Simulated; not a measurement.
Results of r²SCAN-D4 (plane waves, PAW) for solid chlorine.

Settings: plane-wave cutoff 560 eV, 10×10×4 k mesh (along the axes of the cell as run), Fermi–Dirac smearing 0.01 eV, scalar-relativistic PAW data made under PBE.

On both sides of the equilibrium volume: at 26.048 Å³/atom the pressure is 0.21 GPa and the direct gap at Γ 2.611 eV; at 27.111 Å³/atom they are -0.16 GPa and 2.632 eV. The fitted bulk modulus is 9.28 GPa.

Q: Work out the volume deformation potential of this gap and its pressure coefficient, in two ways.

A: a_V = dE_g/d ln V = (2.632 − 2.611)/ln(27.111/26.048) = 0.53 eV. Since dP = −B d ln V, dE_g/dP = −a_V/B = -57 meV/GPa. Straight from the pressures: (2.611 − 2.632)/(0.21 − (-0.16)) = -57 meV/GPa. At this level and over this range the gap at Γ narrows under pressure.

Note: the bulk modulus comes from volumes at which shape and atoms were relaxed.
